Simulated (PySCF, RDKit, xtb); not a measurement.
Dimer: H2O (SMILES O) (first 3 atoms) with CH5N (SMILES CN); geometry from B3LYP-D3(BJ)/def2-TZVP, rigid monomers moved along the line of their centres of mass till H2···N5 is 1.73 Å.
(charge 0, multiplicity 1):
```json
[
 {"atom": "O", "x (Å)": "0.0363", "y (Å)": "0.4871", "z (Å)": "0.4608"},
 {"atom": "H", "x (Å)": "-0.3013", "y (Å)": "0.5275", "z (Å)": "1.3802"},
 {"atom": "H", "x (Å)": "-0.5208", "y (Å)": "-0.1525", "z (Å)": "0.0081"},
 {"atom": "C", "x (Å)": "0.3583", "y (Å)": "-0.3631", "z (Å)": "3.6330"},
 {"atom": "N", "x (Å)": "-0.5765", "y (Å)": "0.6241", "z (Å)": "3.0815"},
 {"atom": "H", "x (Å)": "1.3420", "y (Å)": "-0.2032", "z (Å)": "3.1921"},
 {"atom": "H", "x (Å)": "0.0314", "y (Å)": "-1.3628", "z (Å)": "3.3457"},
 {"atom": "H", "x (Å)": "0.4551", "y (Å)": "-0.3326", "z (Å)": "4.7241"},
 {"atom": "H", "x (Å)": "-0.2966", "y (Å)": "1.5654", "z (Å)": "3.3318"},
 {"atom": "H", "x (Å)": "-1.5110", "y (Å)": "0.4854", "z (Å)": "3.4472"}
]
```

Interaction energies are E(AB) − E(A) − E(B) at the monomers' geometry in the complex; basis-set methods are counterpoise corrected. Rows marked so take none. RDKit's UFF carries no charges.

Rows in 3-21G carry no dispersion term and start afresh at each structure.

Run with PySCF for 3-21G rows; RDKit for the force fields; xtb for the GFN methods. Values without a source in brackets are computed.

Q: One of these levels gives -12.60 kcal/mol for the interaction energy. Name it.
A. B3LYP/3-21G (no counterpoise)
B. UFF
C. GFN2-xTB
D. HF/3-21G (no counterpoise)

A: A, B3LYP/3-21G (no counterpoise). The others give 107.35 (UFF), -4.93 (GFN2-xTB), -9.61 (HF/3-21G (no counterpoise))
